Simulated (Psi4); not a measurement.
# F2 (fluorine) at MP2.5/aug-cc-pV(D+d)Z (fitted SCF)

Aim: the energy difference between two shapes of F2 (fluorine) at MP2.5/aug-cc-pV(D+d)Z (fitted SCF), from 2 runs. 

The calculation is run with Psi4 1.11.

4 further runs of the same task are left out: 2 that didn't finish, 2 set aside as unsound or not needed.

## Step 1: The system as given

F2: 2 atoms, total charge 0, spin state singlet. As SMILES, `FF`. The coordinates come from a PBE0-D4/def2-TZVP relaxation.

Bond lengths: F1–F2 1.376 Å.

## Step 2: A single-point energy at MP2.5/aug-cc-pV(D+d)Z (fitted SCF)

calc.inp reads:

```
memory 1.6 GB

molecule molecule1 {
  F     -0.583900     0.212400    -0.295000
  F      0.583900    -0.212400     0.295000
  units angstrom
  symmetry c1
  no_reorient
  no_com
}

set basis aug-cc-pV(D+d)Z
set reference rhf
set scf_type df
set freeze_core true
set mp_type conv

energy_value, wavefunction = energy('mp2.5', return_wfn=True)
```

Launch:

```sh
psi4 calc.inp calc.out -n 1
```

calc.out, cut to the lines that bear on the results:

```text
[...]
  Running in c1 symmetry.
[...]
  Nuclear repulsion =   31.159450748216873
[...]
  Multiplicity = 1
[...]
  Nalpha       = 9
  Nbeta        = 9
[...]
    Number of basis functions: 46
[...]
   @DF-RHF iter   1:  -198.67809341739940   -5.16287e-01   5.55563e-03 DIIS/ADIIS
[...]
   @DF-RHF iter   8:  -198.70187194273808   -5.37170e-12   6.22487e-09 DIIS
[...]
    Orbital Energies [Eh]
    ---------------------
    Doubly Occupied:
       1A    -26.442900     2A    -26.442642     3A     -1.794467
       4A     -1.497831     5A     -0.821928     6A     -0.821928
       7A     -0.771379     8A     -0.662240     9A     -0.662240
[...]
  @DF-RHF Final Energy:  -198.70187194273808
   => Energetics <=
    Nuclear Repulsion Energy =             31.1594507482168730
    One-Electron Energy =                -339.8875366243637473
    Two-Electron Energy =                 110.0262139334087692
    Total Energy =                       -198.7018719427380802
[...]
 Multipole Moments:
 ------------------------------------------------------------------------------------
     Multipole            Electronic (a.u.)      Nuclear  (a.u.)        Total (a.u.)
 ------------------------------------------------------------------------------------
 L = 1.  Multiply by 2.5417464519 to convert [e a0] to [Debye]
 Dipole X            :          0.0000000            0.0000000            0.0000000
 Dipole Y            :         -0.0000000            0.0000000           -0.0000000
 Dipole Z            :          0.0000000            0.0000000            0.0000000
 Magnitude           :                                                    0.0000000
[...]
	SCS-MP2 Total Energy (a.u.)        :  -199.11309755295045
	SOS-MP2 Total Energy (a.u.)        :  -199.10709703099602
	SCSN-MP2 Total Energy (a.u.)       :  -198.89813842681133
[...]
	SOS-PI-MP2 Total Energy (a.u.)     :  -199.13826819163125
[...]
	MP2 Total Energy (a.u.)            :  -199.12509859685923
[...]
```

Wall time 1.2 s (1 thread of INTEL XEON PLATINUM 8581C at 2.30GHz (Emerald Rapids), shared host); peak memory 0.23 GiB.

## Step 3: The distorted shape, same level

f2.xyz reads:

```xyz
2
F2
F     -0.656839     0.163235    -0.268814
F      0.595129    -0.132482     0.344699
```

job.py reads:

```python
import psi4

psi4.set_memory(1600000000)
psi4.set_num_threads(1)
psi4.core.set_output_file('run.log', False)

with open('f2.xyz') as f:
    atoms = ''.join(f.readlines()[2:])
m = psi4.geometry('0 1\n' + atoms + 'symmetry c1\nno_reorient\nno_com')

psi4.set_options({
    'basis': 'aug-cc-pV(D+d)Z',
    'reference': 'rhf',
    'scf_type': 'df',
    'freeze_core': True,
    'mp_type': 'conv',
})

e, wfn = psi4.energy("mp2.5", return_wfn=True)
print(f'total energy {e:.8f} hartree = {e * 27.211386:.5f} eV')
```

Launch:

```sh
python job.py
```

run.log, cut to the lines that bear on the results:

```text
[...]
  Running in c1 symmetry.
[...]
  Nuclear repulsion =   30.074766096018436
[...]
  Multiplicity = 1
[...]
  Nalpha       = 9
  Nbeta        = 9
[...]
    Number of basis functions: 46
[...]
   @DF-RHF iter   1:  -198.67510060087565   -6.03915e-01   5.25651e-03 ADIIS/DIIS
[...]
   @DF-RHF iter   8:  -198.69705314933250   -1.10560e-11   8.09973e-09 DIIS
[...]
    Orbital Energies [Eh]
    ---------------------
    Doubly Occupied:
       1A    -26.448075     2A    -26.447849     3A     -1.768548
       4A     -1.511137     5A     -0.811304     6A     -0.811304
       7A     -0.752277     8A     -0.672009     9A     -0.672009
[...]
  @DF-RHF Final Energy:  -198.69705314933250
   => Energetics <=
    Nuclear Repulsion Energy =             30.0747660960184362
    One-Electron Energy =                -337.7546123871203463
    Two-Electron Energy =                 108.9827931417694060
    Total Energy =                       -198.6970531493325041
[...]
 Multipole Moments:
 ------------------------------------------------------------------------------------
     Multipole            Electronic (a.u.)      Nuclear  (a.u.)        Total (a.u.)
 ------------------------------------------------------------------------------------
 L = 1.  Multiply by 2.5417464519 to convert [e a0] to [Debye]
 Dipole X            :          1.0495350           -1.0495350            0.0000000
 Dipole Y            :         -0.5230327            0.5230327           -0.0000000
 Dipole Z            :         -1.2906168            1.2906168            0.0000000
 Magnitude           :                                                    0.0000000
[...]
	SCS-MP2 Total Energy (a.u.)        :  -199.11527233752415
	SOS-MP2 Total Energy (a.u.)        :  -199.10953786481272
	SCSN-MP2 Total Energy (a.u.)       :  -198.89486341892083
[...]
	SOS-PI-MP2 Total Energy (a.u.)     :  -199.14126745831121
[...]
	MP2 Total Energy (a.u.)            :  -199.12674128294702
[...]
```

Standard output:

```text
total energy -199.12668905 hartree = -5418.51320 eV
```

Wall time 1.2 s (1 thread of INTEL XEON PLATINUM 8581C at 2.30GHz (Emerald Rapids), shared host); peak memory 0.23 GiB.

## Step 4: Results

At MP2.5/aug-cc-pV(D+d)Z (fitted SCF), 2 core orbitals frozen:

| quantity | value |
| --- | --- |
| first shape: total energy | -199.12544 Eh |
| first shape: HOMO energy (Hartree–Fock orbitals) | -18.02 eV |
| first shape: LUMO energy (Hartree–Fock orbitals) | 2.19 eV |
| first shape: HOMO–LUMO gap (Hartree–Fock orbitals) | 20.21 eV |
| first shape: correlation energy (2 core orbitals frozen) | -423.6 mEh |
| distorted shape: total energy | -199.12669 Eh |
| distorted shape: HOMO energy (Hartree–Fock orbitals) | -18.29 eV |
| distorted shape: LUMO energy (Hartree–Fock orbitals) | 1.42 eV |
| distorted shape: HOMO–LUMO gap (Hartree–Fock orbitals) | 19.70 eV |
| distorted shape: correlation energy (2 core orbitals frozen) | -429.6 mEh |
| energy change with the atoms displaced | -0.034 eV |

What this shows: With the atoms displaced the energy falls by 0.03 eV (0.8 kcal/mol). The first shape isn't relaxed at this level, so the change isn't measured from a minimum.
